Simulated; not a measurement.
in.yaml

```yaml
crystal:
  periodic: [false, false, false]
  atoms:
    - {symbol: Al, position_ang: [0.000000, 0.326130, 2.618171]}
    - {symbol: Ga, position_ang: [0.000000, -0.327997, 0.017077]}
    - {symbol: Cl, position_ang: [0.000000, 0.357921, -2.059892]}
    - {symbol: H, position_ang: [0.000000, 1.369208, 1.186968]}
basis:
  gaussian: {orbitals: STO-3G}
correlation: {active_space: {window: {electrons: 6, orbitals: 4}}}
scf: {lower_state_search: full}
```

```sh
$ dft run in.yaml --threads 1 --pin off --events-out ev --progress --plain --max-ram 2393MiB
```

Roughly how long does this take on 1 thread of Arm Neoverse V1, shared host, and how much host memory?

24 s wall and 0.1 GiB.

```
378 factors; integrals over basis functions are off by at most 9.8e-5 eV
mean field evaluation 1: about -70611.8063 eV, gradient 1.4e1 eV
mean field evaluation 2: about -70611.8239 eV, gradient 1.4e1 eV
mean field evaluation 4: about -70613.6795 eV, gradient 2.3e0 eV
mean field evaluation 8: about -70613.7615 eV, gradient 1.3e-1 eV
mean field evaluation 16: about -70612.8570 eV, gradient 1.2e1 eV
mean field evaluation 32: about -70611.8063 eV, gradient 1.4e1 eV
mean field evaluation 64: about -70613.8359 eV, gradient 1.7e0 eV
mean field evaluation 96: about -70613.7657 eV, gradient 7.3e-1 eV
mean field evaluation 128: about -70613.7764 eV, gradient 5.8e-2 eV
mean field -70613.86862960 eV, -2595.0118083385 hartree, gradient 1.9e-6 eV, S^2 0.000000; 12 other end points of the search recorded, 0 dependent functions left out
reference -70613.86862960 eV, -2595.0118083385 hartree; 31, 31 occupied and 6, 6 virtual orbitals, 378 factors
state -70617.48147664 eV, -2595.1445780183 hartree
Total energy: -70617.48147664 eV, -2595.1445780183 hartree
```

Natural occupations: 1.9999 1.9998 1.0288 0.9715.
